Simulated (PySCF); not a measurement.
CF₄, triplet, at the geometry of the source list (a higher spin typed on purpose: for a closed-shell molecule this is an excited state); PBE0/STO-3G, optimisation and frequencies in PySCF.

PySCF was given this input:
```python
from pyscf import gto, scf, dft
from pyscf.geomopt import geometric_solver
from pyscf.hessian import thermo

mol = gto.Mole()
mol.atom = '''
    F    -0.02780000   -1.04550000   -0.79590000
    C    -0.00040000   -0.00000000    0.00050000
    F    -0.16660000    1.09520000   -0.70750000
    F    -0.96430000   -0.10000000    0.88620000
    F     1.15920000    0.05030000    0.61680000
'''
mol.basis = 'sto-3g'
mol.spin = 2
mol.verbose = 3
mol.build()

def method(m):
    mf = dft.UKS(m)
    mf.xc = 'pbe0'
    return mf

conv, mol_eq = geometric_solver.kernel(method(mol), maxsteps=100, convergence_set='GAU_TIGHT')
print('optimisation converged:', conv)
print(mol_eq.tostring(format='xyz'))
mf = method(mol_eq)
mf.kernel()
hess = mf.Hessian().kernel()
freq = thermo.harmonic_analysis(mf.mol, hess)
print('frequencies / cm-1', freq['freq_wavenumber'].round(1))
th = thermo.thermo(mf, freq['freq_au'], 298.15, 101325)
thermo.dump_thermo(mf.mol, th)
```

What the program printed (banner, timings and long lists left out):

```
Custom engine selected.
Bonds will be generated from interatomic distances less than 1.20 times sum of covalent radii
15 internal coordinates being used (instead of 15 Cartesians)
Internal coordinate system (atoms numbered from 1):
Distance 1-2
Distance 2-3
Distance 2-4
Distance 2-5
Angle 1-2-3
Angle 1-2-4
Angle 1-2-5
Angle 3-2-4
Angle 3-2-5
Angle 4-2-5
Translation-X 1-5
Translation-Y 1-5
Translation-Z 1-5
Rotation-A 1-5
Rotation-B 1-5
Rotation-C 1-5
<class 'geometric.internal.Distance'> : 4
<class 'geometric.internal.Angle'> : 6
<class 'geometric.internal.TranslationX'> : 1
<class 'geometric.internal.TranslationY'> : 1
<class 'geometric.internal.TranslationZ'> : 1
<class 'geometric.internal.RotationA'> : 1
<class 'geometric.internal.RotationB'> : 1
<class 'geometric.internal.RotationC'> : 1
> ===== Optimization Info: ====
> Job type: Energy minimization
> Maximum number of optimization cycles: 100
> Initial / maximum trust radius (Angstrom): 0.100 / 0.300
> Convergence Criteria:
> Will converge when all 5 criteria are reached:
>  |Delta-E| < 1.00e-06
>  RMS-Grad  < 1.00e-05
>  Max-Grad  < 1.50e-05
>  RMS-Disp  < 4.00e-05
>  Max-Disp  < 6.00e-05
> === End Optimization Info ===

Geometry optimization cycle 1
Cartesian coordinates (Angstrom)
 Atom        New coordinates             dX        dY        dZ
   F  -0.027800  -1.045500  -0.795900    0.000000  0.000000  0.000000
   C  -0.000400   0.000000   0.000500    0.000000  0.000000  0.000000
   F  -0.166600   1.095200  -0.707500    0.000000  0.000000  0.000000
   F  -0.964300  -0.100000   0.886200    0.000000  0.000000  0.000000
   F   1.159200   0.050300   0.616800    0.000000  0.000000 -0.000000

WARN: Mole.unit (angstrom) is changed to Bohr

SCF not converged.
SCF energy = -430.293163206254 after 50 cycles  <S^2> = 2.0016756  2S+1 = 3.0011169
--------------- UKS_Scanner gradients ---------------
         x                y                z
0 F     0.0056726273     0.2597210458     0.1917650847
1 C    -0.0024829717    -0.0013902508     0.0075675323
2 F     0.0394106413    -0.2700744701     0.1683466431
3 F     0.2519481793     0.0256334890    -0.2208381832
4 F    -0.2947499216    -0.0139619418    -0.1470674899
----------------------------------------------
cycle 1: E = -430.293163206  dE = -430.293  norm(grad) = 0.654802
Traceback (most recent call last):
  File "input.py", line 23, in <module>
RuntimeError: Nuclear gradients of <pyscf.scf.hf.UKS_Scanner object> not converged
```

The run crashed.
